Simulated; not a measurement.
`CC=C=S` + `C=N` → `C=NC` + `C=C=S`  (substitution at a C–C bond)

Program: an electronic-structure code. Geometries: PBE0-D4/def2-TZVP. ΔE: electronic, gas phase. CCSD(T)/CBS adds triple-zeta CCSD(T) − MP2 to the extrapolated MP2 energy (def2 sets, frozen cores). This one scheme is used for every species. Functionals use def2-TZVPP. HSE06 is defined as in plane-wave codes.

```
             level  ΔE (eV)
           BLYP-D4     0.13
            B97M-V     0.15
           ωB97X-V     0.17
           r2SCAN0     0.16
             HSE06     0.16
         CAM-B3LYP     0.14
           LC-ωPBE     0.18
CCSD(T)/def2-TZVPP     0.19
```

(1) What does CCSD(T)/CBS give? (Estimate.)

Largest T1 diagnostic among the species: 0.017.

Results:

(1) The program gave: +0.20 eV. The listed levels differ from it by -0.07, -0.05, -0.03, -0.04, -0.04, -0.06, -0.02, -0.01 eV.

From BLYP to BHLYP (50 % exact exchange), in def2-TZVPP and without D4, ΔE moves by +0.04 eV. Leaving LDA and LC-ωPBE aside and taking each functional with its dispersion term where it has one, the values, not all of them listed here, spread over 0.06 eV, from BLYP-D4 to PBE-QIDH. LDA lies −0.05 eV from PBE without D4.

CCSD(T)/CBS has its own doubt, a few kJ/mol and more with outer-core shells, so smaller differences from it don't rank the levels.

Wall times of runs on species here (5 to 8 atoms): BLYP-D4/def2-TZVPP single point (4 runs), 0.55 to 1.4 s each; PBE0-D4/def2-TZVP vibrational analysis (4 runs), 11 to 62 s each. They ran on 2 to 4 threads of Arm Neoverse V1 or Intel Xeon 6975P-C (where recorded). Some hosts were shared, so the times are rough. The program was a development build.
